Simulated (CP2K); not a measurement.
**BLYP-D3(BJ)/DZVP-MOLOPT-SR-GTH (core potential) run of MgF2 (SMILES [F][Mg][F])**

What is the vertical ionisation energy of MgF2 at BLYP-D3(BJ)/DZVP-MOLOPT-SR-GTH (core potential)? 

The calculation is run with CP2K 2026.2.

2 further runs of the same task are left out: 1 that didn't finish, 1 set aside as unsound or not needed.

**1. Starting point**

MgF2 has 3 atoms, charge 0, and is taken as a singlet. SMILES: `[F][Mg][F]`. Geometry: relaxed at PBE0-D4/def2-TZVP.

Bond lengths: F1–Mg2 1.746 Å, Mg2–F3 1.746 Å. Angles: F1–Mg2–F3 180.0°.

**2. The energy at BLYP-D3(BJ)/DZVP-MOLOPT-SR-GTH (core potential)**

The input, molecule.xyz:

```xyz
3

F     -1.414800     0.734800    -0.700800
Mg    -0.003600    -0.021600    -0.004400
F      1.407500    -0.778000     0.691900
```

The input, gas.inp:

```
&GLOBAL
  PROJECT gas
  RUN_TYPE ENERGY
  PRINT_LEVEL MEDIUM
&END GLOBAL

&FORCE_EVAL
  METHOD QUICKSTEP
  &DFT
    BASIS_SET_FILE_NAME BASIS_MOLOPT
    POTENTIAL_FILE_NAME GTH_POTENTIALS
    CHARGE 0
    MULTIPLICITY 1
    &QS
      METHOD GPW
      EPS_DEFAULT 1.0E-10
    &END QS
    &MGRID
      CUTOFF 400
      REL_CUTOFF 50
      NGRIDS 4
    &END MGRID
    &POISSON
      PERIODIC NONE
      POISSON_SOLVER MULTIPOLE
    &END POISSON
    &SCF
      SCF_GUESS ATOMIC
      EPS_SCF 1.0E-06
      MAX_SCF 50
      &OT ON
        MINIMIZER DIIS
        PRECONDITIONER FULL_SINGLE_INVERSE
      &END OT
      &OUTER_SCF
        EPS_SCF 1.0E-06
        MAX_SCF 10
      &END OUTER_SCF
    &END SCF
    &XC
      &XC_FUNCTIONAL BLYP
      &END XC_FUNCTIONAL
      &VDW_POTENTIAL
        POTENTIAL_TYPE PAIR_POTENTIAL
        &PAIR_POTENTIAL
          TYPE DFTD3(BJ)
          PARAMETER_FILE_NAME dftd3.dat
          REFERENCE_FUNCTIONAL BLYP
          R_CUTOFF 15
        &END PAIR_POTENTIAL
      &END VDW_POTENTIAL
    &END XC
    &PRINT
      &MOMENTS
        PERIODIC F
        REFERENCE COM
        MAX_MOMENT 1
      &END MOMENTS
      &MO_CUBES
        NLUMO 1
        NHOMO -1
        WRITE_CUBE F
      &END MO_CUBES
      &HIRSHFELD OFF
      &END HIRSHFELD
    &END PRINT
  &END DFT
  &SUBSYS
    &CELL
      ABC [angstrom] 12.2 10.9 10.8
      PERIODIC NONE
    &END CELL
    &TOPOLOGY
      COORD_FILE_NAME molecule.xyz
      COORD_FILE_FORMAT XYZ
      &CENTER_COORDINATES
      &END CENTER_COORDINATES
    &END TOPOLOGY
    &KIND F
      BASIS_SET DZVP-MOLOPT-SR-GTH-q7
      POTENTIAL GTH-BLYP-q7
    &END KIND
    &KIND Mg
      BASIS_SET DZVP-MOLOPT-SR-GTH-q10
      POTENTIAL GTH-BLYP-q10
    &END KIND
  &END SUBSYS
&END FORCE_EVAL
```

Launch:

```
$ OMP_NUM_THREADS=1 cp2k.psmp gas.inp > gas.out
```

Log:

```text
CP2K| version string:                                       CP2K version 2026.2
[...]
 GLOBAL| Method name                                                        CP2K
[...]
 GLOBAL| Run type                                                         ENERGY
[...]
 DFT| Spin restricted Kohn-Sham (RKS) calculation                            RKS
 DFT| Multiplicity                                                             1
[...]
 DFT| Charge                                                                   0
[...]
 FUNCTIONAL| BECKE88:
 FUNCTIONAL| LYP:
[...]
 QS| Method:                                                                 GPW
[...]
 QS| Density cutoff [a.u.]:                                                200.0
[...]
 QS| Relative density cutoff [a.u.]:                                        25.0
[...]
                             - Atoms:                                          3
[...]
                             - Spherical basis functions:                     35
[...]
 Number of electrons:                                                         24
[...]
     1 OT DIIS     0.80E-01    2.3     0.31330228      -109.9718231709 -1.10E+02
[...]
    49 OT DIIS     0.80E-01    2.6     0.00000090      -111.7159448369 -9.60E-11
  *** SCF run converged in    49 steps ***
[...]
  Overlap energy of the core charge distribution:               0.00000000000000
  Self energy of the core charge distribution:               -269.63698901045620
  Core Hamiltonian energy:                                     78.15595311234586
  Hartree energy:                                              97.59816356823674
  Exchange-correlation energy:                                -17.83135107207649
  Dispersion energy:                                           -0.00172143494771
  Total energy:                                              -111.71594483689780
[...]
                     Mulliken Population Analysis
 #  Atom  Element  Kind  Atomic population                           Net charge
       1     F        1          7.741390                             -0.741390
       2     Mg       2          8.517359                              1.482641
       3     F        1          7.741251                             -0.741251
 # Total charge                             24.000000                  0.000000
[...]
  Dipole moment [Debye]
    X=  0.1263332E-02 Y= -0.4243100E-03 Z= -0.2080022E-03  Total=      0.0013488
[...]
 HOMO - LUMO gap [eV] :    5.983560
 ENERGY| Total FORCE_EVAL ( QS ) energy [hartree]           -111.715944836897805
[...]
```

Wall time 2.4 min (1 thread of Intel Xeon at 2.70GHz, shared host); peak memory 1.1 GiB.

**3. The doublet cation**

molecule.xyz is that of step 2.

The input, qs.inp:

```
&FORCE_EVAL
   METHOD QUICKSTEP
   &DFT
      BASIS_SET_FILE_NAME BASIS_MOLOPT
      POTENTIAL_FILE_NAME GTH_POTENTIALS
      CHARGE 1
      MULTIPLICITY 2
      UKS T
      &QS
         METHOD GPW
         EPS_DEFAULT 1.0E-10
      &END QS
      &MGRID
         CUTOFF 400
         REL_CUTOFF 50
         NGRIDS 4
      &END MGRID
      &POISSON
         PERIODIC NONE
         POISSON_SOLVER MULTIPOLE
      &END POISSON
      &SCF
         SCF_GUESS ATOMIC
         EPS_SCF 1.0E-06
         MAX_SCF 40
         &OT ON
            MINIMIZER DIIS
            PRECONDITIONER FULL_SINGLE_INVERSE
         &END OT
         &OUTER_SCF
            EPS_SCF 1.0E-06
            MAX_SCF 10
         &END OUTER_SCF
      &END SCF
      &XC
         &XC_FUNCTIONAL BLYP
         &END XC_FUNCTIONAL
         &VDW_POTENTIAL
            POTENTIAL_TYPE PAIR_POTENTIAL
            &PAIR_POTENTIAL
               TYPE DFTD3(BJ)
               PARAMETER_FILE_NAME dftd3.dat
               REFERENCE_FUNCTIONAL BLYP
               R_CUTOFF 15
            &END PAIR_POTENTIAL
         &END VDW_POTENTIAL
      &END XC
      &PRINT
         &MOMENTS
            PERIODIC F
            REFERENCE COM
            MAX_MOMENT 1
         &END MOMENTS
         &MO_CUBES
            NLUMO 5
            NHOMO -1
            WRITE_CUBE F
         &END MO_CUBES
         &HIRSHFELD OFF
         &END HIRSHFELD
      &END PRINT
   &END DFT
   &SUBSYS
      &CELL
         ABC [angstrom] 12.2 10.9 10.8
         PERIODIC NONE
      &END CELL
      &TOPOLOGY
         COORD_FILE_NAME molecule.xyz
         COORD_FILE_FORMAT XYZ
         &CENTER_COORDINATES
         &END CENTER_COORDINATES
      &END TOPOLOGY
      &KIND F
         BASIS_SET DZVP-MOLOPT-SR-GTH-q7
         POTENTIAL GTH-BLYP-q7
      &END KIND
      &KIND Mg
         BASIS_SET DZVP-MOLOPT-SR-GTH-q10
         POTENTIAL GTH-BLYP-q10
      &END KIND
   &END SUBSYS
&END FORCE_EVAL
&GLOBAL
   PROJECT qs
   RUN_TYPE ENERGY
   PRINT_LEVEL MEDIUM
&END GLOBAL
```

Launch:

```
$ OMP_NUM_THREADS=1 cp2k.psmp qs.inp > qs.out
```

Log:

```text
CP2K| version string:                                       CP2K version 2026.2
[...]
 GLOBAL| Method name                                                        CP2K
[...]
 GLOBAL| Run type                                                         ENERGY
[...]
 DFT| Spin unrestricted (spin-polarized) Kohn-Sham calculation               UKS
 DFT| Multiplicity                                                             2
[...]
 DFT| Charge                                                                   1
[...]
 FUNCTIONAL| BECKE88:
 FUNCTIONAL| LYP:
[...]
 QS| Method:                                                                 GPW
[...]
 QS| Density cutoff [a.u.]:                                                200.0
[...]
 QS| Relative density cutoff [a.u.]:                                        25.0
[...]
                             - Atoms:                                          3
[...]
                             - Spherical basis functions:                     35
[...]
 Number of electrons:                                                         12
[...]
     1 OT DIIS     0.80E-01    5.6     0.18772181      -108.8706946233 -1.09E+02
[...]
    31 OT DIIS     0.80E-01    5.4     0.00000075      -111.2578909050 -3.60E-10
  *** SCF run converged in    31 steps ***
[...]
  Overlap energy of the core charge distribution:               0.00000000000000
  Self energy of the core charge distribution:               -269.63698901045620
  Core Hamiltonian energy:                                     77.70614238680440
  Hartree energy:                                              98.11101978642492
  Exchange-correlation energy:                                -17.43634263286994
  Dispersion energy:                                           -0.00172143494771
  Total energy:                                              -111.25789090504453
[...]
                     Mulliken Population Analysis
 #  Atom  Element  Kind  Atomic population (alpha,beta) Net charge  Spin moment
       1     F        1         3.921829     3.411639    -0.333468     0.510190
       2     Mg       2         4.156479     4.176521     1.666999    -0.020042
       3     F        1         3.921692     3.411840    -0.333532     0.509852
 # Total charge and spin       12.000000    11.000000     1.000000     1.000000
[...]
  Dipole moment [Debye]
    X= -0.4674562E-03 Y=  0.5355460E-03 Z= -0.1014711E-02  Total=      0.0012389
[...]
 HOMO - LUMO gap [eV] :    0.108849
 ENERGY| Total FORCE_EVAL ( QS ) energy [hartree]           -111.257890905044533
[...]
```

It took 10 min on 1 thread of Intel Xeon at 2.70GHz, shared host; peak memory 1.4 GiB.

**4. Results**

Level: BLYP-D3(BJ)/DZVP-MOLOPT-SR-GTH (core potential).

| quantity | value |
| --- | --- |
| singlet MgF2: total energy | -111.71594 Eh |
| singlet MgF2: dipole moment | 0.00 D |
| singlet MgF2: HOMO energy | -8.38 eV |
| singlet MgF2: LUMO energy | -2.40 eV |
| singlet MgF2: HOMO–LUMO gap | 5.98 eV |
| singlet MgF2: dispersion energy | -4.52 kJ/mol |
| doublet cation: total energy | -111.25789 Eh |
| doublet cation: HOMO energy (highest over α and β) | -16.68 eV |
| doublet cation: LUMO energy (lowest over α and β) | -16.57 eV |
| doublet cation: dispersion energy | -4.52 kJ/mol |
| doublet cation: ⟨S²⟩ | 0.753 |
| vertical ionisation energy (to the doublet cation) | 12.464 eV |

What this shows: The vertical ionisation energy comes to 12.46 eV (287 kcal/mol). The negative HOMO energy of the first species, 8.38 eV, lies 4.08 eV below that difference.
